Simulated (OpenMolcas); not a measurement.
# [SiH3]+ (SMILES [SiH3+]): HF/3-21G

We compute a single-point energy of [SiH3]+. 

Program for the calculation: OpenMolcas 26.06.

## Step 1: The system as given

[SiH3]+: 4 atoms, total charge +1, spin state singlet. As SMILES, `[SiH3+]`. The Si1–H4 distance was set to 1.840 Å, away from the relaxed value.

Bond lengths: Si1–H2 1.472 Å, Si1–H3 1.472 Å. Angles: H2–Si1–H3 120.0°. A long bond or contact: Si1–H4 1.840 Å.

## Step 2: The energy at HF/3-21G

Contents of step1.input:

```
* H3Si Hartree-Fock

&GATEWAY
  BasLib=$CurrDir
  Coord
  4
  angstrom
  Si       0.142121      -0.197919       0.275766
  H        0.829021       0.477481       1.388766
  H        0.023721      -1.665119       0.265866
  H       -0.568500       0.791700      -1.103100
  Basis=3-21G
  Group=NoSym

&SEWARD

&SCF
  Charge=1
  PrOrbitals=1 1
```

The basis set 3-21G is read from a file made from the Basis Set Exchange's data (not shown).

Command:

```
$ export MOLCAS_MEM=1860
$ pymolcas step1.input > step1.log
```

The program printed:

```text
--- Start Module: gateway ---
[...]
--- Stop Module: gateway /rc=_RC_ALL_IS_WELL_ ---
--- Start Module: seward ---
[...]
      Basis functions           19
--- Stop Module: seward /rc=_RC_ALL_IS_WELL_ ---
--- Start Module: scf ---
[...]
       Convergence after  10 Iterations
[...]
::    Total SCF energy                               -288.7657416464
[...]
      Total spin, S                                     0.0000000000
[...]
      Total electronic charge=   16.000000
      Total            charge=    1.000000
[...]
      Dipole Moment (debye):
      Origin of the operator (angstrom)=    0.1375   -0.1915    0.2668
                   X= -3.0560E-02               Y=  4.2648E-02               Z= -5.9300E-02           Total=  7.9179E-02
      Center of Charge (angstrom)
[...]
--- Stop Module: scf /rc=_RC_ALL_IS_WELL_ ---
[...]
```

It took 1.6 s on 1 thread of Arm Neoverse V1, shared host; peak memory 0.37 GiB.

## Step 3: What came out

Level: HF/3-21G.

```
     quantity          value
 total energy  -288.76574 Eh
  HOMO energy      -19.35 eV
  LUMO energy       -6.92 eV
HOMO–LUMO gap       12.43 eV
```
